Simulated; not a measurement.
**Ligand exchange: C5H12 + Mg(NH2)2 → C4H11N + Mg(CH3)(NH2)**

Gas-phase species: C5H12 (neopentane) `CC(C)(C)C`, singlet; Mg(NH2)2, singlet; C4H11N (tert-butylamine) `CC(C)(C)N`, singlet; Mg(CH3)(NH2), singlet. The partners trade CH3 for NH2: C–CH3 and Mg–NH2 bonds give way to C–NH2 and Mg–CH3.

Shapes, held fixed at every level: PBE0-D4/def2-TZVP. Flexible molecules stand in one conformer, not always the lowest. Programs: an electronic-structure code. Electronic energies: no zero-point or thermal term.

(1) Estimate ΔE of this reaction.

## Answers

(1) The highest level, CCSD(T)/def2-TZVPP, gives ΔE = +92.5 kJ/mol; the levels span +81.2 to +95.2. The column of differences is taken from that level and isn't an error. No measured value is set beside it here. Outer-core shells of Mg are correlated, in sets that cover them unevenly.

```tsv
level	kind	ΔE (kJ/mol)	less CCSD(T)/def2-TZVPP
SPW92/def2-TZVPP	LDA	+81.2	-11.3
r2SCAN-D4/def2-TZVPP	meta-GGA	+91.6	-0.9
B3LYP-D4/def2-TZVPP	global hybrid	+90.6	-1.9
wB97X-V/def2-TZVPP	range-separated hybrid	+90.9	-1.6
CCSD/def2-SVP	coupled cluster or CI	+95.2	+2.7
CCSD/def2-TZVPP	coupled cluster or CI	+94.0	+1.5
CCSD(T)/def2-TZVPP	coupled cluster or CI	+92.5	0.0
```

Timing: 26 timed runs behind this (inputs of 7 to 17 atoms) took 0.7 s to 10 min of wall time each (median 11 s), on 2 to 4 threads of AMD EPYC 7R13 (where recorded), plus one NVIDIA H100 GPU for 6 of the runs. Some hosts and some GPUs were shared, so the times are rough. The program was a development build.
